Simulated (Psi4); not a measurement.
**PBE/def2-SVP (density fitting with cc-pvtz-jkfit, sweep point 4) run of SiH2O2 (SMILES O[Si]O)**

Aim: the vertical electron affinity of SiH2O2 at PBE/def2-SVP (density fitting with cc-pvtz-jkfit, sweep point 4), from 2 runs. Input form: a Python script.

The calculation is run with Psi4 1.11.

## Step 1: The system as given

SiH2O2 has 5 atoms, charge 0, and is taken as a singlet. As SMILES, `O[Si]O`. The shape is that of a PBE0-D4/def2-TZVP optimisation. This is one conformer, not always the lowest.

Bond lengths: O1–Si2 1.642 Å, Si2–O3 1.663 Å, O1–H4 0.964 Å, O3–H5 0.960 Å. Angles: O1–Si2–O3 99.4°, Si2–O1–H4 117.5°, Si2–O3–H5 116.1°.

## Step 2: A single-point energy at PBE/def2-SVP (density fitting with cc-pvtz-jkfit, sweep point 4)

job.py

```python
import psi4

psi4.set_memory(1600000000)
psi4.set_num_threads(1)
psi4.core.set_output_file('run.log', False)

m = psi4.geometry("""
O     -1.443200    -0.105600    -0.275000
Si    -0.212000    -0.791300     0.567700
O      1.036000     0.187500     0.068600
H     -1.231900     0.648900    -0.836100
H      1.901100    -0.013100     0.433400
symmetry c1
""")

psi4.set_options({
    'puream': True,
    'scf_type': 'df',
    'dft_radial_points': 99,
    'dft_spherical_points': 590,
    'df_basis_scf': 'cc-pvtz-jkfit',
})

result = psi4.energy('pbe/def2-SVP')
print(f'total energy {result:.8f} hartree = {result * 27.211386:.5f} eV')
```

On the command line:

```console
python job.py
```

run.log:

```text
[...]
  Running in c1 symmetry.
[...]
  Nuclear repulsion =  103.646253627355790
[...]
  Multiplicity = 1
[...]
  Nalpha       = 16
  Nbeta        = 16
[...]
    Number of basis functions: 56
[...]
   @DF-RKS iter   1:  -440.32000520039173   -8.45600e-02   1.73571e-02 ADIIS/DIIS
[...]
   @DF-RKS iter   9:  -440.68067300353130   -2.18142e-08   6.02623e-07 DIIS
[...]
    Orbital Energies [Eh]
    ---------------------
    Doubly Occupied:
       1A    -65.420526     2A    -18.766055     3A    -18.760502
       4A     -5.070553     5A     -3.487949     6A     -3.485739
       7A     -3.481235     8A     -0.919048     9A     -0.892345
      10A     -0.508825    11A     -0.467338    12A     -0.344000
      13A     -0.320423    14A     -0.305988    15A     -0.277504
      16A     -0.210494
[...]
  @DF-RKS Final Energy:  -440.68067300353130
   => Energetics <=
    Nuclear Repulsion Energy =            103.6462536273557902
    One-Electron Energy =                -815.8032418549139493
    Two-Electron Energy =                 310.0355239255214883
    DFT Exchange-Correlation Energy =     -38.5592087014946117
    Empirical Dispersion Energy =           0.0000000000000000
    VV10 Nonlocal Energy =                  0.0000000000000000
    Total Energy =                       -440.6806730035312967
[...]
 Multipole Moments:
 ------------------------------------------------------------------------------------
     Multipole            Electronic (a.u.)      Nuclear  (a.u.)        Total (a.u.)
 ------------------------------------------------------------------------------------
 L = 1.  Multiply by 2.5417464519 to convert [e a0] to [Debye]
 Dipole X            :         -0.2956808            0.9827718            0.6870910
 Dipole Y            :         -0.8279983            1.2000747            0.3720764
 Dipole Z            :          0.6002850           -0.7406014           -0.1403164
 Magnitude           :                                                    0.7938662
[...]
```

On the terminal:

```text
total energy -440.68067300 hartree = -11991.53190 eV
```

It took 12 s on 1 thread of Intel Xeon at 2.50GHz (Skylake/Cascade Lake), shared host; peak memory 0.61 GiB.

## Step 3: The doublet anion, same level

job.py

```python
import psi4

psi4.set_memory(1600000000)
psi4.set_num_threads(1)
psi4.core.set_output_file('psi4.out', False)

molecule = psi4.geometry("""
-1 2
O     -1.443200    -0.105600    -0.275000
Si    -0.212000    -0.791300     0.567700
O      1.036000     0.187500     0.068600
H     -1.231900     0.648900    -0.836100
H      1.901100    -0.013100     0.433400
symmetry c1
""")

psi4.set_options({
    'basis': 'def2-SVP',
    'reference': 'uks',
    'puream': True,
    'scf_type': 'df',
    'dft_radial_points': 99,
    'dft_spherical_points': 590,
    'df_basis_scf': 'cc-pvtz-jkfit',
    'maxiter': 100,
})

e_tot = psi4.energy('pbe', molecule=molecule)
print('E =', round(e_tot, 9))
```

On the command line:

```console
python job.py
```

psi4.out:

```text
[...]
  Running in c1 symmetry.
[...]
  Nuclear repulsion =  103.646253627355790
[...]
  Multiplicity = 2
[...]
  Nalpha       = 17
  Nbeta        = 16
[...]
    Number of basis functions: 56
[...]
   @DF-UKS iter   1:  -440.17108308696260    6.43621e-02   1.87548e-02 ADIIS/DIIS
[...]
   @DF-UKS iter  10:  -440.62445566775580   -7.76697e-09   5.86387e-07 DIIS
[...]
   @S^2 Observed:                7.535800970E-01
[...]
    Orbital Energies [Eh]
    ---------------------
    Alpha Occupied:
       1A    -65.134959     2A    -18.513264     3A    -18.506472
       4A     -4.785162     5A     -3.202021     6A     -3.199246
       7A     -3.198036     8A     -0.672439     9A     -0.647382
      10A     -0.263119    11A     -0.225074    12A     -0.101407
      13A     -0.075572    14A     -0.065596    15A     -0.032613
      16A      0.036376    17A      0.174146
    Alpha Virtual:
      18A      0.219504    19A      0.231653    20A      0.295694
      21A      0.323425    22A      0.411671    23A      0.601800
      24A      0.614397    25A      0.663891    26A      0.711012
[...]
  @DF-UKS Final Energy:  -440.62445566775580
   => Energetics <=
    Nuclear Repulsion Energy =            103.6462536273557902
    One-Electron Energy =                -824.0110431021003023
    Two-Electron Energy =                 318.5872058923499708
    DFT Exchange-Correlation Energy =     -38.8468720853612695
    Empirical Dispersion Energy =           0.0000000000000000
    VV10 Nonlocal Energy =                  0.0000000000000000
    Total Energy =                       -440.6244556677557966
[...]
 Multipole Moments:
 ------------------------------------------------------------------------------------
     Multipole            Electronic (a.u.)      Nuclear  (a.u.)        Total (a.u.)
 ------------------------------------------------------------------------------------
 L = 1.  Multiply by 2.5417464519 to convert [e a0] to [Debye]
 Dipole X            :         -0.3481478            0.9827718            0.6346240
 Dipole Y            :         -0.1519011            1.2000747            1.0481736
 Dipole Z            :          0.0415461           -0.7406014           -0.6990553
 Magnitude           :                                                    1.4107069
[...]
```

On the terminal:

```text
E = -440.624455668
```

Wall time 21 s (1 thread of Intel Xeon at 2.50GHz (Skylake/Cascade Lake), shared host); peak memory 0.61 GiB.

## Step 4: Outcome

Level: PBE/def2-SVP (density fitting with cc-pvtz-jkfit, sweep point 4).

| quantity | value |
| --- | --- |
| singlet SiH2O2: total energy | -440.68067 Eh |
| singlet SiH2O2: dipole moment | 2.02 D |
| singlet SiH2O2: HOMO energy | -5.73 eV |
| singlet SiH2O2: LUMO energy | -1.63 eV |
| singlet SiH2O2: HOMO–LUMO gap | 4.10 eV |
| doublet anion: total energy | -440.62446 Eh |
| doublet anion: HOMO energy (highest over α and β) | 4.74 eV |
| doublet anion: LUMO energy (lowest over α and β) | 5.97 eV |
| doublet anion: ⟨S²⟩ | 0.754 |
| vertical electron affinity (to the doublet anion) | -1.530 eV |

In words: The anion lies 1.53 eV (35 kcal/mol) above the neutral: the electron isn't bound at this level, and such a value depends on the basis. Without diffuse functions anions come out too high. The HOMO (doublet anion) lies at positive energy, 4.74 eV, as semi-local functionals often give for anions; only total energies tell whether the electron is bound.
